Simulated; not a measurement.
## Redistribution: C5H12 + C3H4O → C4H10 + C4H6O

Species: C5H12 `CC(C)(C)C`, singlet; C3H4O (methoxyacetylene) `C#COC`, singlet; C4H10 (isobutane) `CC(C)C`, singlet; C4H6O (ethoxyacetylene) `C#COCC`, singlet. The partners trade CH3 for H; both sit on C, so the bond types are kept.

Shapes, held fixed at every level: PBE0-D4/def2-TZVP. Flexible molecules stand in one conformer, not always the lowest. Programs: an electronic-structure code. Electronic energies: no zero-point or thermal term.

(1) Estimate ΔE of this reaction.

## Answers

(1) The highest level, CCSD(T)/CBS estimate, gives ΔE = -4.6 kJ/mol; the levels span -9.5 to -1.1. The column of differences is taken from that level and isn't an error. No measured value is set beside it here. The CBS estimate extrapolates MP2 from def2-TZVPP and def2-QZVPP and adds CCSD(T) − MP2 in the triple-zeta set, cores frozen.

```csv
level,kind,ΔE (kJ/mol),less CCSD(T)/CBS estimate
PBE-D4/def2-TZVPP,GGA,-9.5,-4.9
PBE0-D4/def2-TZVPP,global hybrid,-8.8,-4.2
wB97X-V/def2-TZVPP,range-separated hybrid,-7.0,-2.4
B2PLYP/def2-TZVPP,double hybrid,-9.3,-4.7
MP2/def2-TZVPP,perturbation theory,-1.1,+3.5
CCSD(T)/def2-TZVPP,coupled cluster or CI,-3.6,+1.0
CCSD/def2-TZVPP,coupled cluster or CI,-4.8,-0.2
CCSD(T)/CBS estimate,coupled cluster or CI,-4.6,0.0
```

Cost: 21 of the runs behind this (inputs of 8 to 17 atoms) needed 1.4 s to 1.8 min of wall time each (median 12 s), on 2 to 4 threads of AMD EPYC 7R13 or Intel Xeon 6975P-C (where recorded), plus one NVIDIA H100 GPU for 5 of the runs. Some hosts and some GPUs were shared, so the times are rough. The program was a development build.
